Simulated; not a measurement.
Co (P-3m1, No. 164; start mp-1271142), treated with r²SCAN (PAW).

Settings: plane-wave cutoff 500 eV, 36×36×18 k mesh (along the axes of the cell as run), Fermi–Dirac smearing 0.1 eV, spin-polarised start, scalar-relativistic PAW data made under PBE.

Cell (relaxed at this level):

Co is modelled in the trigonal space group P-3m1 (No. 164), Pearson symbol hP2. Lattice parameters: a = b = 2.4709 Å, c = 4.0303 Å, α = β = 90.00°, γ = 120.00°. Co on 2d has 12 Co at 2.439–2.499 Å (anticuboctahedral). (Neighbours: up to the widest gap in distance over summed covalent radii, below 1.35, at either atom.)

### Question
Give the computed magnetic moment per atom (the cell's total over its atoms).

### Answer

- magnetic moment per atom (the cell's total over its atoms): 1.75 μB

The run finds no gap.

Note: the magnetic order (ferromagnetic) was assumed, not searched for or taken from measurement; the relaxation could not lower the start's symmetry, so the cell can be a saddle point above a distorted one.

Moments are spin moments.

The start is a Materials Project structure. The cell is nearly that of hcp cobalt (P6₃/mmc), whose layers are evenly spaced; here they are slightly paired, which lowers the symmetry to P-3m1.
